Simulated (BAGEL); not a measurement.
**CH2F2 (difluoromethane): FCI/STO-3G (density fitting with qzvpp-jkfit)**

What is the energy change on altering one bond length of CH2F2 (difluoromethane) at FCI/STO-3G (density fitting with qzvpp-jkfit)? 

The results are computed with BAGEL 1.2.2.

16 further runs of the same task are left out: 16 set aside as unsound or not needed.

## (1) The molecule

CH2F2: 5 atoms, total charge 0, spin state singlet. As SMILES, `FCF`. The shape is that of a PBE0-D4/def2-TZVP optimisation.

Bond lengths: F1–C2 1.351 Å, C2–F3 1.351 Å, C2–H4 1.093 Å, C2–H5 1.094 Å. Angles: F1–C2–F3 108.6°, F1–C2–H4 108.8°, F1–C2–H5 108.8°, F3–C2–H4 108.8°, F3–C2–H5 108.8°, H4–C2–H5 113.0°.

## (2) A single-point energy at FCI/STO-3G (density fitting with qzvpp-jkfit)

Input file job.json:

```json
{ "bagel" : [

{
  "title" : "molecule",
  "basis" : "sto-3g",
  "df_basis" : "qzvpp-jkfit",
  "angstrom" : true,
  "geometry" : [
    { "atom" : "F", "xyz" : [   -1.073300,    0.191200,    0.698300 ] },
    { "atom" : "C", "xyz" : [    0.010100,   -0.016900,   -0.082300 ] },
    { "atom" : "F", "xyz" : [    1.090500,   -0.179200,    0.713200 ] },
    { "atom" : "H", "xyz" : [   -0.142700,   -0.932900,   -0.659500 ] },
    { "atom" : "H", "xyz" : [    0.165300,    0.864200,   -0.711100 ] }
  ]
},
{
  "title" : "hf"
},
{
  "title" : "fci",
  "nstate" : 1,
  "ncore" : 3
}

]}
```

Command:

```
$ BAGEL_NUM_THREADS=1 BAGEL job.json > job.out
```

The log of the run:

```text
* using 1 threads per process

  ===============================================================
  ===============================================================

  *** Geometry ***

  { "atom" : "F", "xyz" : [     -2.028243,      0.361316,      1.319596 ] },
  { "atom" : "C", "xyz" : [      0.019086,     -0.031936,     -0.155524 ] },
  { "atom" : "F", "xyz" : [      2.060746,     -0.338639,      1.347753 ] },
  { "atom" : "H", "xyz" : [     -0.269664,     -1.762926,     -1.246274 ] },
  { "atom" : "H", "xyz" : [      0.312372,      1.633101,     -1.343784 ] },

  Number of auxiliary basis functions:      265

  Since a DF basis is specified, we compute 2- and 3-index integrals:
    o Being stored without compression. Storage requirement is 0.001 GB

  Number of basis functions:       17
  Number of electrons      :       26

    * METHOD: MOLECULE                             0.03

  *** RHF ***

  === Nuclear Repulsion ===
    77.4682105308

      * DIIS with orbital gradients will be used.

  === RHF iteration (sto-3g) ===
      0       -234.51135342          0.03558394           0.00
      1       -234.61803179          0.00835742           0.00
      2       -234.62421122          0.00186723           0.00
      3       -234.62486784          0.00019814           0.00
      4       -234.62487433          0.00002848           0.00
      5       -234.62487445          0.00000248           0.00
      6       -234.62487445          0.00000066           0.00
      7       -234.62487445          0.00000017           0.00
      8       -234.62487445          0.00000003           0.00
      9       -234.62487445          0.00000000           0.00
    * SCF iteration converged.

    * Permanent dipole moment:
           (   -0.000934,     0.014475,     0.497566) a.u.

    * METHOD: HF                                   0.05

  ---------------------------
        FCI calculation
  ---------------------------

  Performs exactly the same way as Knowles & Handy 1984 CPL

  o alpha-beta strings
      length:          2002
  o size of the space
      determinant space:  1002001
      spin-adapted space: 273273

  o single displacement lists (alpha)
      length:         50050
  o single displacement lists (beta)
      length:         50050

     guess   0:   closed 1111111111....       open ..............

  === FCI iteration ===

      0  0      -234.62487445     4.63e-04      2.89
      1  0      -234.72284109     1.79e-04      2.71
      2  0      -234.73234561     7.96e-05      2.70
      3  0      -234.73395201     3.22e-05      2.56
      4  0      -234.73417368     1.32e-05      2.53
      5  0      -234.73421062     5.44e-06      2.60
      6  0      -234.73421621     2.33e-06      2.50
      7  0      -234.73421735     1.09e-06      2.62
      8  0      -234.73421756     5.02e-07      2.53
      9  0      -234.73421760     2.20e-07      2.63
     10  0      -234.73421761     8.20e-08      2.51
     11  0      -234.73421761     3.29e-08      2.50
     12  0      -234.73421761     1.11e-08      2.63
     13  0      -234.73421761     4.64e-09      2.61
     14  0      -234.73421761     1.65e-09      2.56
     15  0      -234.73421761     7.49e-10      2.62
     16  0      -234.73421761     3.16e-10      2.54
     17  0      -234.73421761     1.36e-10      2.65
     18  0 *    -234.73421761     5.11e-11      2.44

     * ci vector, state   0, <S^2> = -0.0000
       2222222222....    -0.9694100124
       22222.22222...     0.0601422588

    * METHOD: FCI                                 49.92

  ===============================================================
```

Wall time 51 s (1 thread of AMD EPYC 9R14 (Zen 4), shared host); peak memory 1.9 GiB.

## (3) The distorted shape

Input file calc.json:

```json
{ "bagel": [

{
  "title": "molecule",
  "basis": "sto-3g",
  "df_basis": "qzvpp-jkfit",
  "angstrom": true,
  "geometry": [
    { "atom": "F", "xyz": [   -1.259544,   -0.866143,    1.452876 ] },
    { "atom": "C", "xyz": [   -0.176144,   -1.074243,    0.672276 ] },
    { "atom": "F", "xyz": [    0.904256,   -1.236543,    1.467776 ] },
    { "atom": "H", "xyz": [   -0.328944,   -1.990243,    0.095076 ] },
    { "atom": "H", "xyz": [    0.165300,    0.864200,   -0.711100 ] }
  ]
},
{
  "title": "hf",
  "charge": 0
},
{
  "title": "fci",
  "nstate": 1,
  "charge": 0,
  "ncore": 3
}

]}
```

Command:

```
$ BAGEL_NUM_THREADS=1 BAGEL calc.json > calc.out
```

The log of the run:

```text
* using 1 threads per process

  ===============================================================
  ===============================================================

  *** Geometry ***

  { "atom" : "F", "xyz" : [     -2.380193,     -1.636773,      2.745538 ] },
  { "atom" : "C", "xyz" : [     -0.332864,     -2.030025,      1.270418 ] },
  { "atom" : "F", "xyz" : [      1.708796,     -2.336728,      2.773695 ] },
  { "atom" : "H", "xyz" : [     -0.621614,     -3.761014,      0.179668 ] },
  { "atom" : "H", "xyz" : [      0.312372,      1.633101,     -1.343784 ] },

  Number of auxiliary basis functions:      265

  Since a DF basis is specified, we compute 2- and 3-index integrals:
    o Being stored without compression. Storage requirement is 0.001 GB

  Number of basis functions:       17
  Number of electrons      :       26

    * METHOD: MOLECULE                             0.04

  *** RHF ***

  === Nuclear Repulsion ===
    74.0490949383

      * DIIS with orbital gradients will be used.

  === RHF iteration (sto-3g) ===
      0       -234.07620217          0.04903067           0.00
      1       -234.19049456          0.03524058           0.00
      2       -234.33001625          0.00372586           0.00
      3       -234.33197260          0.00106457           0.00
      4       -234.33218035          0.00030462           0.00
      5       -234.33219776          0.00007170           0.00
      6       -234.33219891          0.00001121           0.00
      7       -234.33219894          0.00000244           0.00
      8       -234.33219894          0.00000050           0.00
      9       -234.33219894          0.00000016           0.00
     10       -234.33219894          0.00000003           0.00
     11       -234.33219894          0.00000001           0.00
     12       -234.33219894          0.00000000           0.00
    * SCF iteration converged.

    * Permanent dipole moment:
           (    0.057976,     0.344965,     0.159631) a.u.

    * METHOD: HF                                   0.05

  ---------------------------
        FCI calculation
  ---------------------------

  Performs exactly the same way as Knowles & Handy 1984 CPL

  o alpha-beta strings
      length:          2002
  o size of the space
      determinant space:  1002001
      spin-adapted space: 273273

  o single displacement lists (alpha)
      length:         50050
  o single displacement lists (beta)
      length:         50050

     guess   0:   closed 1111111111....       open ..............

  === FCI iteration ===

      0  0      -234.33219894     5.19e-04      2.91
      1  0      -234.53243427     3.12e-04      2.68
      2  0      -234.57230569     1.56e-04      2.66
      3  0      -234.57948568     7.45e-05      2.60
      4  0      -234.58086287     3.69e-05      2.68
      5  0      -234.58118696     1.72e-05      2.73
      6  0      -234.58125529     8.07e-06      2.66
      7  0      -234.58127189     3.81e-06      2.81
      8  0      -234.58127617     2.07e-06      2.74
      9  0      -234.58127717     1.11e-06      2.69
     10  0      -234.58127749     5.50e-07      2.62
     11  0      -234.58127757     2.83e-07      2.71
     12  0      -234.58127758     1.45e-07      2.84
     13  0      -234.58127759     6.95e-08      2.79
     14  0      -234.58127759     3.30e-08      2.85
     15  0      -234.58127759     1.58e-08      2.83
     16  0      -234.58127759     8.29e-09      3.05
     17  0      -234.58127759     4.62e-09      2.75
     18  0      -234.58127759     2.41e-09      2.74
     19  0      -234.58127759     1.16e-09      2.70
    ** throwing out 1 trial vectors **
     20  0      -234.58127759     5.98e-10      2.86
    ** throwing out 1 trial vectors **
     21  0      -234.58127759     2.83e-10      2.83
    ** throwing out 1 trial vectors **
     22  0      -234.58127759     1.29e-10      2.87
    ** throwing out 1 trial vectors **
     23  0 *    -234.58127759     6.17e-11      2.58

     * ci vector, state   0, <S^2> = -0.0000
       2222222222....    -0.8194021203
       222222222.2...     0.5082284476

    * METHOD: FCI                                 66.76

  ===============================================================
```

Run time: 68 s. Hardware: 1 thread of AMD EPYC 9R14 (Zen 4), shared host; peak memory 2 GiB.

## (4) Results

At FCI/STO-3G (density fitting with qzvpp-jkfit), 3 core orbitals frozen:

| quantity | value |
| --- | --- |
| first shape: total energy | -234.73422 Eh |
| distorted shape: total energy | -234.58128 Eh |
| energy change with the C2–H5 bond stretched from 1.094 to 2.406 Å | 4.162 eV |

In words: With the C2–H5 bond stretched from 1.094 to 2.406 Å the energy rises by 4.16 eV (402 kJ/mol). The first shape isn't relaxed at this level, so the change isn't measured from a minimum. The minimal basis adds a large error of its own.
